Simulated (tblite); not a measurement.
C3H6Cl (SMILES [CH2-]CCCl), charge -1, singlet, at the geometry of the source list; GFN1-xTB with ALPB(water) (tblite 0.6.0).

Here is a job for tblite.
```
$ tblite run mol.xyz --method gfn1 --charge -1 --spin 0 --alpb water --json tblite.json --no-restart

# file mol.xyz
10

C      0.04979000    -0.68414400     0.00000000
C      1.52274800    -0.28696800     0.00000000
C     -0.84283900     0.54112100     0.00000000
H     -0.17910800    -1.29391700     0.87920100
H     -0.17910800    -1.29391700    -0.87920100
Cl    -2.57564900     0.09794300     0.00000000
H      1.77204300     0.30590400    -0.88473000
H      1.77204300     0.30590400     0.88473000
H     -0.66995800     1.15403600     0.88646000
H     -0.66995800     1.15403600    -0.88646000
```

Q: What does tblite print? Leave out banner, timings and long lists.

A: 
```
xTB calculator
 | screened Coulomb repulsion
 | Coulomb electrostatics
 |  * isotropic Klopman-Ohno-Mataga-Nishimoto electrostatics
 |  * onsite third-order electrostatics
 | DFT-D3(BJ) dispersion correction
 | Interactions (3)
 | [1] alpb/gbsa reaction field model
 | [2] cds contribution to solvation
 | [3] empirical free energy shift and standard state/solvent correction

halogen bonding energy    0.0000000000000E+00 Eh
repulsion energy          1.2886894142941E-01 Eh
dispersion energy        -3.0589118777260E-03 Eh
interaction energy        8.1133412344262E-04 Eh
number of electrons       2.6000000000000E+01 e
integral cutoff           1.9731147476801E+01 bohr

------------------------------------------------------------
  cycle        total energy    energy error   density error
------------------------------------------------------------
      1     -14.00213159767  -1.4128753E+01   5.8143970E-01
      2     -14.04452378959  -4.2392192E-02   3.3769001E-01
      3     -14.04525622831  -7.3243872E-04   5.9241360E-02
      4     -14.04559680077  -3.4057245E-04   5.2534995E-03
      5     -14.04561297556  -1.6174793E-05   1.1206582E-03
      6     -14.04561467040  -1.6948374E-06   4.9361566E-04
      7     -14.04561473701  -6.6612909E-08   1.6937853E-04
      8     -14.04561474300  -5.9923781E-09   2.5945280E-05
      9     -14.04561474353  -5.2550142E-10   9.4538025E-06
------------------------------------------------------------

electronic energy        -1.4172236107202E+01 Eh
total energy             -1.4045614743527E+01 Eh

Post processing:
 | Mayer-Wiberg bond orders

[Info] JSON dump of results written to 'tblite.json'
```
